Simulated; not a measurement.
fcc Au was calculated with PBE (plane waves, PAW).

A relaxed, unreconstructed slab of the (211) face has 24 atoms, two equal faces of 21.177 Å² each and an energy of -315581.7093 eV. A bulk cell of 6 atoms with the same orientation and in-plane k mesh has -78895.9727 eV. Energies are extrapolated to zero smearing.

Run with plane-wave cutoff 500 eV, 8×18×1 k mesh (along the axes of the cell as run), Fermi–Dirac smearing 0.1 eV, scalar-relativistic PAW data made under PBE.

Worked out: γ = (E_slab − N E_bulk per atom)/2A = [-315581.7093 − 24 × (-78895.9727/6)]/(2 × 21.177) = 0.0515 eV/Å². With 16.022 J/m² per eV/Å² this is 0.83 J/m², or 1.09 eV per surface cell and face.
